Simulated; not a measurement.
in.yaml

```yaml
crystal:
  periodic: [false, false, false]
  atoms:
    - {symbol: Ga, position_ang: [0.240936, 0.000000, 0.199074]}
    - {symbol: Be, position_ang: [-1.786357, 0.000000, -1.303784]}
    - {symbol: H, position_ang: [-0.694324, 0.000000, -2.113321]}
basis:
  gaussian: {orbitals: STO-3G}
magnetization: {spin_polarized: false}
correlation: {method: mp2, frozen_orbitals: {Ga: 20}}
```

```sh
$ dft run in.yaml --threads 1 --pin off --events-out ev --progress --plain --max-ram 2393MiB
```

(1) How does this run end?

## Answers

(1) Refused. The input was made wrong on purpose (wrong frozen-orbital counts), so the run isn't a sound calculation of what was asked.
```
Error: "frozen_orbitals" has no count for Be
```

Timing: the MP2/STO-3G run behind this (3 atoms in its input) lasted 0.03 s of wall time on one thread of Intel Xeon Platinum 8581C. The host was shared, so the time is rough. The program was a development build.
